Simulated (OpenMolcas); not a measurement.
**One shape, several levels: SiH4S (Si(SH)H3)**

We compute a comparison of 6 runs (HF/STO-3G, UHF/STO-3G, PBE/STO-3G, UB3LYP/STO-3G, UPBE/STO-3G, ACPF/STO-3G) of SiH4S (Si(SH)H3). 

The results are computed with OpenMolcas 26.06.

4 further runs of the same task are left out: 1 for a known fault of the program, 3 set aside as unsound or not needed.

**1. Starting point**

The species is SiH4S (6 atoms), meant as a singlet with charge 0. As SMILES, `[H][Si]([H])([H])S`. The Si1–H4 distance was set to 1.814 Å, away from the relaxed value.

Bond lengths: Si1–S2 2.147 Å, S2–H3 1.325 Å, Si1–H5 1.457 Å, Si1–H6 1.458 Å. Angles: Si1–S2–H3 97.0°, S2–Si1–H5 107.7°, S2–Si1–H6 107.7°, H5–Si1–H6 111.3°. A long bond or contact: Si1–H4 1.814 Å.

**2. The energy at HF/STO-3G (run 1)**

File test.inp:

```
* H4SSi Hartree-Fock

&GATEWAY
 BasLib=$CurrDir
 Coord
 6
 angstrom
 Si      -0.149954      -0.013003      -0.453247
 S       -0.097444       0.021357       1.692803
 H       -1.407974       0.061447       1.886573
 H        1.606010      -0.020690      -0.909950
 H       -0.854394       1.182137      -0.898827
 H       -0.852064      -1.223563      -0.860687
 Basis=STO-3G
 Group=NoSym

&SEWARD

&SCF
 Thresholds=1e-10 1e-07 1e-07 1e-05
 PrOrbitals=1 1
```

The basis set STO-3G is read from a file made from the Basis Set Exchange's data (not shown).

The run is started by

```
$ export MOLCAS_MEM=1860
$ pymolcas test.inp > test.log
```

The log of the run:

```text
--- Start Module: gateway ---
[...]
--- Stop Module: gateway /rc=_RC_ALL_IS_WELL_ ---
--- Start Module: seward ---
[...]
      Basis functions           22
--- Stop Module: seward /rc=_RC_ALL_IS_WELL_ ---
--- Start Module: scf ---
[...]
       Convergence after   9 Iterations
[...]
::    Total SCF energy                               -681.0578659695
[...]
      Total spin, S                                     0.0000000000
[...]
      Total electronic charge=   34.000000
      Total            charge=   -0.000000
[...]
      Dipole Moment (debye):
      Origin of the operator (angstrom)=   -0.1380    0.0050    0.6354
                   X= -9.5323E-01               Y=  2.6576E-03               Z= -1.2607E+00           Total=  1.5805E+00
      Quadrupole Moment (debye*angstrom):
[...]
--- Stop Module: scf /rc=_RC_ALL_IS_WELL_ ---
[...]
```

Run time: 1.6 s. Hardware: 1 thread of Arm Neoverse V1, shared host; peak memory 0.37 GiB.

**3. A single-point energy at UHF/STO-3G (run 2)**

File test.input:

```
* H4SSi Hartree-Fock
>>> EXPORT MOLCAS_PRINT=2

&GATEWAY
  BasLib = $CurrDir
  Coord
  6
  angstrom
  Si      -0.149954      -0.013003      -0.453247
  S       -0.097444       0.021357       1.692803
  H       -1.407974       0.061447       1.886573
  H        1.606010      -0.020690      -0.909950
  H       -0.854394       1.182137      -0.898827
  H       -0.852064      -1.223563      -0.860687
  Basis = STO-3G
  Group = NoSym

&SEWARD

&SCF
  UHF
  Thresholds = 1e-10 1e-07 1e-07 1e-05
  Scramble = 0.25
  PrOrbitals = 1 1
```

The basis set STO-3G is read from a file made from the Basis Set Exchange's data (not shown).

The run is started by

```
$ export MOLCAS_MEM=1860
$ pymolcas test.input > test.log
```

The log of the run:

```text
--- Start Module: gateway ---
[...]
--- Stop Module: gateway /rc=_RC_ALL_IS_WELL_ ---
--- Start Module: seward ---
[...]
      Basis functions           22
--- Stop Module: seward /rc=_RC_ALL_IS_WELL_ ---
--- Start Module: scf ---
[...]
       Convergence after  17 Iterations
[...]
::    Total SCF energy                               -681.0578659695
[...]
      Total spin, S                                     0.0000000000
[...]
      Total electronic charge=   34.000000
      Total            charge=   -0.000000
[...]
      Dipole Moment (debye):
      Origin of the operator (angstrom)=   -0.1380    0.0050    0.6354
                   X= -9.5323E-01               Y=  2.6577E-03               Z= -1.2607E+00           Total=  1.5805E+00
      Quadrupole Moment (debye*angstrom):
[...]
--- Stop Module: scf /rc=_RC_ALL_IS_WELL_ ---
[...]
```

Wall time 1.9 s (1 thread of Arm Neoverse V1, shared host); peak memory 0.37 GiB.

Run 3 isn't shown in full; the table further down has it.

**4. A single-point energy at UB3LYP/STO-3G (run 4)**

File test.inp:

```
&GATEWAY
 BasLib
 $CurrDir
 Coord
 6
 angstrom
 Si      -0.149954      -0.013003      -0.453247
 S       -0.097444       0.021357       1.692803
 H       -1.407974       0.061447       1.886573
 H        1.606010      -0.020690      -0.909950
 H       -0.854394       1.182137      -0.898827
 H       -0.852064      -1.223563      -0.860687
 Basis
 STO-3G
 Group
 NoSym

&SEWARD
 GridInput
 Grid=UltraFine
 End of Grid

&SCF
 UHF
 KSDFT
 B3LYP
 Thresholds
 1e-10 1e-07 1e-07 1e-05
 Scramble
 0.25
 PrOrbitals
 1 1
```

The basis set STO-3G is read from a file made from the Basis Set Exchange's data (not shown).

The run is started by

```
$ export MOLCAS_MEM=1860
$ pymolcas test.inp > test.log
```

The log of the run:

```text
--- Start Module: gateway ---
[...]
--- Stop Module: gateway /rc=_RC_ALL_IS_WELL_ ---
--- Start Module: seward ---
[...]
      Basis functions           22
--- Stop Module: seward /rc=_RC_ALL_IS_WELL_ ---
--- Start Module: scf ---
[...]
       Convergence after  14 Iterations
[...]
::    Total KS-DFT energy                            -682.2828251290
[...]
      Total spin, S                                    -0.0000000000
[...]
      Total electronic charge=   34.000000
      Total            charge=   -0.000000
[...]
      Dipole Moment (debye):
      Origin of the operator (angstrom)=   -0.1380    0.0050    0.6354
                   X= -9.2574E-01               Y=  6.9129E-03               Z= -9.9194E-01           Total=  1.3568E+00
      Quadrupole Moment (debye*angstrom):
[...]
--- Stop Module: scf /rc=_RC_ALL_IS_WELL_ ---
[...]
```

Wall time 8.7 s (1 thread of Arm Neoverse V1, shared host); peak memory 0.37 GiB.

Run 5 isn't shown in full; the table further down has it.

**5. A single-point energy at ACPF/STO-3G (run 6)**

File test.input:

```
* H4SSi ACPF
>>> EXPORT MOLCAS_PRINT=2
&gateway
baslib=$CurrDir
coord
6
angstrom
Si      -0.149954      -0.013003      -0.453247
S       -0.097444       0.021357       1.692803
H       -1.407974       0.061447       1.886573
H        1.606010      -0.020690      -0.909950
H       -0.854394       1.182137      -0.898827
H       -0.852064      -1.223563      -0.860687
basis=STO-3G
group=NoSym
&seward
&scf
thresholds=1e-10 1e-07 1e-07 1e-05
prorbitals=1 1
&motra
frozen=10
&guga
electrons=14
spin=1
inactive=7
active=0
ciall=1
&cpf
acpf
```

The basis set STO-3G is read from a file made from the Basis Set Exchange's data (not shown).

The run is started by

```
$ export MOLCAS_MEM=1860
$ pymolcas test.input > test.log
```

The log of the run:

```text
--- Start Module: gateway ---
[...]
--- Stop Module: gateway /rc=_RC_ALL_IS_WELL_ ---
[...]
      Basis functions           22
[...]
       Convergence after   9 Iterations
[...]
::    Total SCF energy                               -681.0578659695
[...]
      Total spin, S                                     0.0000000000
[...]
      *** WARNING: Default frozen orbitals is overwritten by user input.
      *** Default values:   7
[...]
--- Start Module: guga ---
[...]
--- Stop Module: guga /rc=_RC_ALL_IS_WELL_ ---
--- Start Module: cpf ---
[...]
      Active orbitals                            0       0
[...]
      Spin quantum number                      0.0
[...]
     FINAL ACPF ENERGY        -681.16405402
     FINAL CORRELATION ENERGY   -0.10618805  REFERENCE ENERGY    -681.05786597
[...]
      Title:  ACPF natural orbitals
[...]
      Total electronic charge=   34.000000
      Total            charge=    0.000000
[...]
      Dipole Moment (debye):
      Origin of the operator (angstrom)=   -0.1380    0.0050    0.6354
                   X= -7.6693E-01               Y=  4.8275E-03               Z= -1.0341E+00           Total=  1.2874E+00
      Quadrupole Moment (debye*angstrom):
[...]
--- Stop Module: cpf /rc=_RC_ALL_IS_WELL_ ---
[...]
```

Run time: 1.8 s. Hardware: 1 thread of Arm Neoverse V1, shared host; peak memory 0.37 GiB.

**6. Overview of the runs**

```tsv
run	level	scramble	integration grid	energy (Eh)	dipole moment (D) of the reference	HOMO energy (eV)	LUMO energy (eV)	wall time
1	HF/STO-3G	–	–	-681.057866	1.58	-6.96	9.42	1.6 s
2	UHF/STO-3G	0.25	–	-681.057866	1.58	-6.96	9.42	1.9 s
3	PBE/STO-3G	–	UltraFine	-681.918466	1.33	-1.93	3.53	4.8 s
4	UB3LYP/STO-3G	0.25	UltraFine	-682.282825	1.36	-3.20	4.36	8.7 s
5	UPBE/STO-3G	0.25	UltraFine	-681.918466	1.33	-1.93	3.53	7.2 s
6	ACPF/STO-3G	–	–	-681.164054	1.58	-6.96	9.42	1.8 s
```

**7. Summary of results**

| quantity | value |
| --- | --- |
| run 6: total energy | -681.16405 Eh |
| run 6: dipole moment (mean-field density) | 1.58 D |
| run 6: HOMO energy (Hartree–Fock orbitals) | -6.96 eV |
| run 6: LUMO energy (Hartree–Fock orbitals) | 9.42 eV |
| run 6: HOMO–LUMO gap (Hartree–Fock orbitals) | 16.38 eV |
| run 6: correlation energy (10 core orbitals frozen) | -106.2 mEh |

**Reading.** Over runs 1, 2, 3, 4, 5 the dipole moment (its size) runs from 1.33 D (UPBE/STO-3G) to 1.58 D (HF/STO-3G). Over runs 1, 2, 3, 4, 5 the HOMO–LUMO gap runs from 5.46 eV (PBE/STO-3G) to 16.38 eV (HF/STO-3G). Exact exchange widens orbital gaps. Totals of different functionals can't be ranked against each other. In runs 1, 2, 3, 4, 5, 6 the basis is minimal, so the values are rough. All runs together took 26 s, the longest 8.7 s.
